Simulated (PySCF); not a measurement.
Constitutional and geometric isomers with formula C4H6. Gas-phase values, no solvent. Strings in code marks are SMILES.

Calculation: PBE-D3(BJ)/def2-TZVP // CAM-B3LYP-D3(BJ)/def2-TZVP (PySCF). All candidates: neutral, multiplicity 1. Excitations are Tamm–Dancoff values on a coarser integration grid. The basis has no diffuse functions, so Rydberg states are missing or too high.

```
Item                   Value
-------------------  -------
dipole moment         0.72 D
T1 excitation (TDA)  6.59 eV
HOMO–LUMO gap        6.83 eV
```

Task: Name which member has these values.
(A) `C#CCC`
(B) `C=C1CC1`
(C) `C1[C@H]2C[C@@H]12`

Result: C, `C1[C@H]2C[C@@H]12`. The others give `C#CCC`: 0.85 D, 5.54 eV, 6.54 eV; `C=C1CC1`: 0.46 D, 4.47 eV, 5.46 eV
